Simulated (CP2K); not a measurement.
# C2H3Si (SMILES [C]#C[SiH3]) at PM6

Aim: the vertical ionisation energy of C2H3Si at PM6, from 2 runs. 

The results are computed with CP2K 2026.2.

2 further runs of the same task are left out: 1 that didn't finish, 1 set aside as unsound or not needed.

### Step 1. The system as given

The species is C2H3Si (6 atoms), meant as a doublet with charge 0. SMILES: `[C]#C[SiH3]`. The shape is that of a PBE0-D4/def2-TZVP optimisation.

Bond lengths: C1–C2 1.212 Å, C2–Si3 1.827 Å, Si3–H4 1.482 Å, Si3–H5 1.482 Å, Si3–H6 1.482 Å. Angles: C1–C2–Si3 179.9°, C2–Si3–H4 108.8°, C2–Si3–H5 108.8°, C2–Si3–H6 108.8°, H4–Si3–H5 110.1°, H4–Si3–H6 110.1°, H5–Si3–H6 110.1°.

### Step 2. Energy and forces at PM6

Contents of calc.inp:

```
&global
 project calc
 run_type ENERGY_FORCE
 print_level MEDIUM
&end

&force_eval
 method QS
 &dft
  charge 0
  multiplicity 2
  spin_polarized T
  &qs
   method PM6
   eps_default 1.0E-10
   &se
    &coulomb
     cutoff [angstrom] 50
     rc_range [angstrom] 0
    &end
    &exchange
     cutoff [angstrom] 50
     rc_range [angstrom] 0
    &end
   &end
  &end
  &poisson
   periodic NONE
   poisson_solver ANALYTIC
  &end
  &scf
   scf_guess ATOMIC
   eps_scf 1.0E-06
   max_scf 150
   added_mos 2
   &diagonalization
    algorithm STANDARD
   &end
   &mixing
    method DIRECT_P_MIXING
    alpha 0.4
   &end
  &end
  &print
   &moments
    periodic F
    reference COM
    max_moment 1
   &end
   &mo ON
    energies T
    occupation_numbers T
    ndigits 6
    &each
     qs_scf 0
    &end
    add_last NUMERIC
   &end
   &hirshfeld OFF
   &end
  &end
 &end
 &subsys
  &cell
   abc [angstrom] 18.6 19.4 18.3
   periodic NONE
  &end
  &coord
   C     10.575400     8.021750    10.287350
   C     10.039500     8.971350     9.758750
   Si     9.229300    10.402850     8.962850
   H      8.024600     9.929750     8.240650
   H     10.181800    11.024550     8.012650
   H      8.845000    11.378250    10.010650
  &end
 &end
 &print
  &forces ON
  &end
 &end
&end
```

The run is started by

```console
$ OMP_NUM_THREADS=1 cp2k.psmp -i calc.inp > calc.out 2>&1
```

The log of the run:

```text
CP2K| version string:                                       CP2K version 2026.2
[...]
 GLOBAL| Method name                                                        CP2K
[...]
 GLOBAL| Run type                                                   ENERGY_FORCE
[...]
                             - Atoms:                                          6
[...]
                             - Spherical basis functions:                     20
[...]
 Number of electrons:                                                          8
[...]
     1 P_Mix/Diag. 0.40E+00    0.0     0.39496337        -9.2801008632 -9.28E+00
[...]
    17 DIIS/Diag.  0.24E-06    0.0     0.00000056       -13.0113972909 -1.71E-11
  *** SCF run converged in    17 steps ***
  Core-core repulsion energy [eV]:                            510.15293983319020
  Core Hamiltonian energy [eV]:                              -543.20612006118631
  Two-electron integral energy [eV]:                         -642.00989192837778
  Electronic energy [eV]:                                    -864.21106602537520
  Total energy [eV]:                                         -354.05812619218500
  Atomic reference energy [eV]:                               358.87158789900292
  Heat of formation [kcal/mol]:                               111.00107272168330
[...]
 SE_DIPOLE| Moment [Debye]          0.06139730      -0.10643191       0.05880776
 SE_DIPOLE| Derivative [a.u.]       0.00000000       0.00000000       0.00000000
 ENERGY| Total FORCE_EVAL ( QS ) energy [hartree]            -13.011397290877508
 FORCES| Atomic forces [hartree/bohr]
 FORCES|   Atom     x               y               z               |f|
 FORCES|      1 -1.24442914E-02  2.20879545E-02 -1.23038074E-02   2.81801668E-02
 FORCES|      2  9.16104600E-03 -1.63023871E-02  9.09055640E-03   2.07925661E-02
 FORCES|      3  3.55393239E-03 -6.26923430E-03  3.51938572E-03   8.01996322E-03
 FORCES|      4  5.68682322E-04  7.34446087E-04  2.46289392E-04   9.60972998E-04
 FORCES|      5 -8.67826730E-04  2.02964433E-07  3.99404509E-04   9.55325723E-04
 FORCES|      6  2.84574373E-05 -2.50982207E-04 -9.51828623E-04   9.84773894E-04
 FORCES| Sum     2.08166817E-16 -6.17561557E-16 -1.94289029E-16
 FORCES| Total atomic force                                       6.80047004E-16
[...]
```

Run time: 0.24 s. Hardware: 1 thread of Arm Neoverse V2, shared host.

### Step 3. The singlet cation at the same level

Contents of job.inp:

```
&FORCE_EVAL
 METHOD QS
 &DFT
  CHARGE 1
  &QS
   METHOD PM6
   EPS_DEFAULT 1.0E-10
   &SE
    &COULOMB
     CUTOFF [angstrom] 50
     RC_RANGE [angstrom] 0
    &END COULOMB
    &EXCHANGE
     CUTOFF [angstrom] 50
     RC_RANGE [angstrom] 0
    &END EXCHANGE
   &END SE
  &END QS
  &POISSON
   PERIODIC NONE
   POISSON_SOLVER ANALYTIC
  &END POISSON
  &SCF
   SCF_GUESS ATOMIC
   EPS_SCF 1.0E-06
   MAX_SCF 80
   ADDED_MOS 4
   &DIAGONALIZATION
    ALGORITHM STANDARD
   &END DIAGONALIZATION
   &MIXING
    METHOD DIRECT_P_MIXING
    ALPHA 0.4
   &END MIXING
  &END SCF
  ! extra output
  &PRINT
   &MOMENTS
    PERIODIC F
    REFERENCE COM
    MAX_MOMENT 1
   &END MOMENTS
   &MO ON
    ENERGIES T
    OCCUPATION_NUMBERS T
    NDIGITS 6
    &EACH
     QS_SCF 0
    &END EACH
    ADD_LAST NUMERIC
   &END MO
   &HIRSHFELD OFF
   &END HIRSHFELD
  &END PRINT
 &END DFT
 &SUBSYS
  &CELL
   ABC 18.6 19.4 18.3
   PERIODIC NONE
  &END CELL
  &COORD
   C     10.575400     8.021750    10.287350
   C     10.039500     8.971350     9.758750
   Si     9.229300    10.402850     8.962850
   H      8.024600     9.929750     8.240650
   H     10.181800    11.024550     8.012650
   H      8.845000    11.378250    10.010650
  &END COORD
 &END SUBSYS
 &PRINT
  &FORCES ON
  &END FORCES
 &END PRINT
&END FORCE_EVAL
&GLOBAL
 PROJECT job
 RUN_TYPE ENERGY_FORCE
 PRINT_LEVEL MEDIUM
&END GLOBAL
```

The run is started by

```console
$ OMP_NUM_THREADS=1 cp2k.psmp job.inp > job.out
```

The log of the run:

```text
CP2K| version string:                                       CP2K version 2026.2
[...]
 GLOBAL| Method name                                                        CP2K
[...]
 GLOBAL| Run type                                                   ENERGY_FORCE
[...]
                             - Atoms:                                          6
[...]
                             - Spherical basis functions:                     20
[...]
 Number of electrons:                                                         14
[...]
     1 P_Mix/Diag. 0.40E+00    0.0     0.75571926        -9.0094614200 -9.01E+00
[...]
    28 DIIS/Diag.  0.19E-06    0.0     0.00000077       -12.6004813297  4.80E-14
  *** SCF run converged in    28 steps ***
  Core-core repulsion energy [eV]:                            510.15293983319020
  Core Hamiltonian energy [eV]:                              -508.36383355037026
  Two-electron integral energy [eV]:                         -689.33128104748675
  Electronic energy [eV]:                                    -853.02947407411375
  Total energy [eV]:                                         -342.87653424092343
  Atomic reference energy [eV]:                               358.87158789900292
  Heat of formation [kcal/mol]:                               368.85472918022390
[...]
 SE_DIPOLE| Moment [Debye]         -1.87217726       3.30894441      -1.83995430
 SE_DIPOLE| Derivative [a.u.]       0.00000000       0.00000000       0.00000000
 ENERGY| Total FORCE_EVAL ( QS ) energy [hartree]            -12.600481329739850
 FORCES| Atomic forces [hartree/bohr]
 FORCES|   Atom     x               y               z               |f|
 FORCES|      1 -2.92315027E-02  5.17828321E-02 -2.88222408E-02   6.60807386E-02
 FORCES|      2  4.67113890E-02 -8.26260203E-02  4.59622182E-02   1.05458706E-01
 FORCES|      3 -3.05836956E-02  5.39600812E-02 -2.99493626E-02   6.88768257E-02
 FORCES|      4  3.12806199E-03 -8.74672185E-03  3.63750157E-03   9.97603792E-03
 FORCES|      5  5.82316701E-03 -7.40151863E-03  3.35516751E-03   9.99744472E-03
 FORCES|      6  4.15258029E-03 -6.96865246E-03  5.81671615E-03   9.98199514E-03
 FORCES| Sum    -9.71445147E-17  2.77555756E-17 -1.66533454E-16
 FORCES| Total atomic force                                       1.94784034E-16
[...]
```

It took 0.24 s on 1 thread of Arm Neoverse V2, shared host.

### Step 4. What came out

At PM6:

| quantity | value |
| --- | --- |
| doublet C2H3Si: total energy | -13.01140 Eh |
| doublet C2H3Si: dipole moment | 0.14 D |
| doublet C2H3Si: HOMO energy (highest over α and β) | -10.90 eV |
| doublet C2H3Si: LUMO energy (lowest over α and β) | -1.52 eV |
| doublet C2H3Si: heat of formation at this unrelaxed shape | 111.0 kcal/mol |
| doublet C2H3Si: largest force on an atom | 1.449 eV/Å |
| singlet cation: total energy | -12.60048 Eh |
| singlet cation: HOMO energy | -15.90 eV |
| singlet cation: LUMO energy | -10.34 eV |
| singlet cation: HOMO–LUMO gap | 5.55 eV |
| singlet cation: heat of formation at this unrelaxed shape | 368.9 kcal/mol |
| singlet cation: largest force on an atom | 5.423 eV/Å |
| vertical ionisation energy (to the singlet cation) | 11.182 eV |

In words: The vertical ionisation energy comes to 11.18 eV (258 kcal/mol). The largest force (doublet C2H3Si) is 1.45 eV/Å: the shape isn't a stationary point for this species at this level. Only the singlet of the ionised species was computed; a triplet could lie lower.
